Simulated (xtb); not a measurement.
# C3H10NP (SMILES CP(C)(C)=N) at 3 levels

We compute a comparison of 3 runs (GFN2-xTB, GFN0-xTB, GFN1-xTB) of C3H10NP. 

Program for the calculation: xtb 6.7.1.

2 further runs of the same task are left out: 2 set aside as unsound or not needed.

## 1. The molecule

C3H10NP has 15 atoms, charge 0, and is taken as a singlet. SMILES: `CP(C)(C)=N`. One bond was lengthened or shortened from a relaxed shape.

Bond lengths: C1–P2 1.821 Å, P2–C3 1.821 Å, P2–C4 2.070 Å, P2–N5 1.557 Å, C1–H6 1.092 Å, C1–H7 1.092 Å, C1–H8 1.091 Å, C3–H9 1.092 Å, C3–H10 1.091 Å, C3–H11 1.092 Å, C4–H12 1.091 Å, C4–H13 1.091 Å, C4–H14 1.091 Å, N5–H15 1.011 Å. Some angles: C1–P2–C3 102.4°, C1–P2–C4 104.7°, C1–P2–N5 118.0°, C3–P2–C4 104.7°, C3–P2–N5 118.0°, C4–P2–N5 107.7°, P2–C1–H6 109.0°, P2–C1–H7 112.3°, P2–C1–H8 108.6°, P2–C3–H9 109.0°.

## 2. Energy and forces at GFN2-xTB (run 1)

The input, coord:

```
$coord
     -3.143653894621      0.786199767163      0.859453110658  c
      0.102101902514      1.075384556015     -0.244335918736  p
      1.904182529479      0.717394838966      2.664519504901  c
      0.770781491712     -2.221240778669     -2.240289218005  c
      0.763619429700      3.336252891517     -2.007847235498  n
     -3.602951829211      2.418620782660      2.036109979418  h
     -3.448901355532     -0.935624191290      1.956741482183  h
     -4.399471390741      0.793191753824     -0.776256028295  h
      1.554072970370      2.349343422931      3.878763026279  h
      3.911997639633      0.678088535573      2.195735145165  h
      1.401572072112     -1.000763050805      3.692681694787  h
      0.345744291762     -3.892061029018     -1.109401515984  h
      2.750080634645     -2.253517300877     -2.813651021478  h
     -0.399355821917     -2.212680319324     -3.936809743649  h
      0.530653993056      5.091846255817     -1.291376472607  h
$end
```

The run is started by

```sh
$ xtb --grad --parallel 1 -- coord > run.log 2> xtb.err
```

The log of the run:

```text
* xtb version 6.7.1
[...]
          :  # basis functions                  36          :
[...]
          :  # electrons                        32          :
[...]
          :  Hamiltonian                  GFN2-xTB          :
[...]
          :  net charge                          0          :
          :  unpaired electrons                  0          :
[...]
   *** convergence criteria satisfied after 11 iterations ***
[...]
         ::                     SUMMARY                     ::
         :::::::::::::::::::::::::::::::::::::::::::::::::::::
         :: total energy             -16.933100404369 Eh    ::
         :: gradient norm              0.076111064753 Eh/a0 ::
         :: HOMO-LUMO gap              4.866591789321 eV    ::
         ::.................................................::
         :: SCC energy               -17.159715044693 Eh    ::
         :: -> isotropic ES            0.024061680548 Eh    ::
         :: -> anisotropic ES          0.007094496476 Eh    ::
         :: -> anisotropic XC          0.013159687581 Eh    ::
         :: -> dispersion             -0.009155405730 Eh    ::
         :: repulsion energy           0.226614640324 Eh    ::
         :: add. restraining           0.000000000000 Eh    ::
         :: total charge              -0.000000000000 e     ::
         :::::::::::::::::::::::::::::::::::::::::::::::::::::
[...]
        16        2.0000           -0.3436820              -9.3521 (HOMO)
        17                         -0.1648381              -4.4855 (LUMO)
[...]
          | TOTAL ENERGY              -16.933100404369 Eh   |
          | GRADIENT NORM               0.076111064753 Eh/α |
          | HOMO-LUMO GAP               4.866591789321 eV   |
           -------------------------------------------------
[...]
```

Standard error:

```text
normal termination of xtb
```

It took 0.034 s on 1 thread of Intel Xeon Platinum 8488C (Sapphire Rapids), shared host.

## 3. Energy and forces at GFN0-xTB (run 2)

The input, detailed.inp:

```
$chrg 0
$spin 0
$end
```

The input, coord:

```
$coord angs
    -1.6635500     0.4160390     0.4548030  C
     0.0540300     0.5690690    -0.1292970  P
     1.0076500     0.3796290     1.4100030  C
     0.4078800    -1.1754300    -1.1855100  C
     0.4040900     1.7654690    -1.0625070  N
    -1.9066000     1.2798790     1.0774630  H
    -1.8250800    -0.4951110     1.0354630  H
    -2.3281000     0.4197390    -0.4107770  H
     0.8223800     1.2432190     2.0525530  H
     2.0701400     0.3588290     1.1619330  H
     0.7416800    -0.5295810     1.9540830  H
     0.1829600    -2.0595900    -0.5870700  H
     1.4552800    -1.1925100    -1.4889200  H
    -0.2113300    -1.1709000    -2.0832700  H
     0.2808100     2.6944890    -0.6833670  H
$end
```

The run is started by

```sh
$ xtb coord -I detailed.inp --grad --gfn 0 > out.txt
```

The log of the run:

```text
* xtb version 6.7.1
[...]
          :  # basis functions                  46          :
[...]
          :  # electrons                        32          :
[...]
 Zeroth order Hamiltonian       ...        0 min,  0.000 sec (  9.823%)
[...]
         ::                     SUMMARY                     ::
         :::::::::::::::::::::::::::::::::::::::::::::::::::::
         :: total energy             -17.276357601972 Eh    ::
         :: gradient norm              0.090071013709 Eh/a0 ::
         :: HOMO-LUMO gap              6.192241936342 eV    ::
         ::.................................................::
         :: H0 energy                -17.409633882362 Eh    ::
         :: repulsion energy           0.250681889968 Eh    ::
         :: electrostat energy        -0.112949415676 Eh    ::
         :: -> Gsolv                   0.000000000000 Eh    ::
         ::    -> Gsasa                0.000000000000 Eh    ::
         ::    -> Gshift               0.000000000000 Eh    ::
         :: dispersion energy         -0.004456193902 Eh    ::
         :: short-range corr.         -0.000000000000 Eh    ::
         :: add. restraining           0.000000000000 Eh    ::
         :: total charge               0.000000000000 e     ::
         :::::::::::::::::::::::::::::::::::::::::::::::::::::
[...]
        16        2.0000           -0.4377987             -11.9131 (HOMO)
        17                         -0.2102380              -5.7209 (LUMO)
[...]
          | TOTAL ENERGY              -17.276357601972 Eh   |
          | GRADIENT NORM               0.090071013709 Eh/α |
          | HOMO-LUMO GAP               6.192241936342 eV   |
           -------------------------------------------------
[...]
```

Standard error:

```text
normal termination of xtb
```

It took 0.029 s on 1 thread of Intel Xeon Platinum 8488C (Sapphire Rapids), shared host.

## 4. Energy and forces at GFN1-xTB (run 3)

detailed.inp is that of step 3.

The input, input.xyz:

```xyz
15
C3H10NP
C     -1.663550     0.416039     0.454803
P      0.054030     0.569069    -0.129297
C      1.007650     0.379629     1.410003
C      0.407880    -1.175430    -1.185510
N      0.404090     1.765469    -1.062507
H     -1.906600     1.279879     1.077463
H     -1.825080    -0.495111     1.035463
H     -2.328100     0.419739    -0.410777
H      0.822380     1.243219     2.052553
H      2.070140     0.358829     1.161933
H      0.741680    -0.529581     1.954083
H      0.182960    -2.059590    -0.587070
H      1.455280    -1.192510    -1.488920
H     -0.211330    -1.170900    -2.083270
H      0.280810     2.694489    -0.683367
```

The run is started by

```sh
$ xtb input.xyz --input detailed.inp --gfn 1 --grad -P 1 | tee out.txt
```

The log of the run:

```text
* xtb version 6.7.1
[...]
          :  # basis functions                  46          :
[...]
          :  # electrons                        32          :
[...]
          :  Hamiltonian                  GFN1-xTB          :
[...]
          :  net charge                          0          :
          :  unpaired electrons                  0          :
[...]
   *** convergence criteria satisfied after 12 iterations ***
[...]
         ::                     SUMMARY                     ::
         :::::::::::::::::::::::::::::::::::::::::::::::::::::
         :: total energy             -17.552155195147 Eh    ::
         :: gradient norm              0.075271479008 Eh/a0 ::
         :: HOMO-LUMO gap              5.505013566606 eV    ::
         ::.................................................::
         :: SCC energy               -17.766710916218 Eh    ::
         :: -> electrostatic           0.027261062106 Eh    ::
         :: repulsion energy           0.220401148763 Eh    ::
         :: dispersion energy         -0.005845427692 Eh    ::
         :: halogen bond corr.         0.000000000000 Eh    ::
         :: add. restraining           0.000000000000 Eh    ::
         :: total charge              -0.000000000000 e     ::
         :::::::::::::::::::::::::::::::::::::::::::::::::::::
[...]
        16        2.0000           -0.3880665             -10.5598 (HOMO)
        17                         -0.1857610              -5.0548 (LUMO)
[...]
          | TOTAL ENERGY              -17.552155195147 Eh   |
          | GRADIENT NORM               0.075271479008 Eh/α |
          | HOMO-LUMO GAP               5.505013566606 eV   |
           -------------------------------------------------
[...]
```

Standard error:

```text
normal termination of xtb
```

Run time: 0.038 s. Hardware: 1 thread of Intel Xeon Platinum 8488C (Sapphire Rapids), shared host.

## 5. Overview of the runs

```tsv
run	level	energy (Eh)	dipole moment (D)	HOMO energy (eV)	LUMO energy (eV)	wall time
1	GFN2-xTB	-16.933100	3.96	-9.35	-4.49	0.034 s
2	GFN0-xTB	-17.276358	6.17	-11.91	-5.72	0.029 s
3	GFN1-xTB	-17.552155	4.34	-10.56	-5.05	0.038 s
```

## 6. Summary of results

| quantity | value |
| --- | --- |
| run 3: total energy | -17.55216 Eh |
| run 3: dipole moment | 4.34 D |
| run 3: HOMO energy | -10.56 eV |
| run 3: LUMO energy | -5.05 eV |
| run 3: HOMO–LUMO gap | 5.50 eV |
| run 3: dispersion energy | -15.35 kJ/mol |
| run 3: largest force on an atom | 2.834 eV/Å |

**Reading.** The dipole moment (its size) runs from 3.96 D (GFN2-xTB) to 6.17 D (GFN0-xTB). The HOMO–LUMO gap runs from 4.87 eV (GFN2-xTB) to 6.19 eV (GFN0-xTB). Force-field and semi-empirical energies have zeros of their own, so their totals don't compare. All runs together took 0.1 s, the longest 0.038 s.
